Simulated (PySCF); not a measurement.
C5H10O.
SMILES: `C=COC(C)C`

Torsions of this conformer, `[CH2:1]=[CH:2][O:3][CH:4]([CH3:5])[CH3:6]`: C1–C2–O3–C4 0°, C2–O3–C4–C5 -157°.

The closed-shell ground state was solved at several levels (PySCF, density fitting, gas phase, non-relativistic). Isolated species at its PBE0-D3(BJ)/def2-TZVP geometry (one conformer only).

```
           level  basis functions  total energy (Eh)  HOMO (eV)  LUMO (eV)  gap (eV)  dipole (D)
    KT3/pcSseg-2              356          -276.0514      -5.44      -0.25      5.19        1.06
  B97-2/pcSseg-2              356          -271.7535      -6.34       0.65      6.99        1.08
wB97X-D/pcSseg-2              356          -271.7641      -8.46       2.34     10.80        1.09
```

(1) What might PBE0/pcSseg-2 (356 basis functions) give for the same quantities?

(2) Over all these levels, which gives the widest orbital gap and which the narrowest?

(3) In the pcSseg-2 basis, how does the gap go with the fixed share of exact exchange?

(4) How far do the dipole and the HOMO energy spread over the levels?

## Answers

(1) Total energy -271.5274 Eh, HOMO -6.61 eV, LUMO 0.64 eV, gap 7.25 eV, dipole 1.08 D.

(2) wB97X-D/pcSseg-2 (range-separated hybrid) has the widest, 10.80 eV, and KT3/pcSseg-2 (GGA) the narrowest, 5.19 eV. From the narrowest to the widest the HOMO moves by -3.02 eV and the LUMO by +2.59 eV.

(3) KT3 (0 %) 5.19 eV; B97-2 (21 %) 6.99 eV; PBE0 (25 %) 7.25 eV. Each rise in the share widens the gap here.

(4) The dipole runs from 1.06 to 1.09 D (mean 1.07 D) and the HOMO from -8.46 to -5.44 eV.

wB97X-D is run here without its empirical dispersion term; that term would change no orbital, density or response property at a fixed geometry.

Wall-clock times with 16 atoms in the input: B97-2/pcSseg-2 NMR shielding, 56 s; PBE0/pcSseg-2 NMR shielding, 61 s; wB97X-D/pcSseg-2 NMR shielding, 75 s; KT3/pcSseg-2 NMR shielding, 86 s. They ran on one thread of Arm Neoverse V1. The times give a sense of scale, and aren't a controlled comparison. The hosts were shared, so the times are rough.
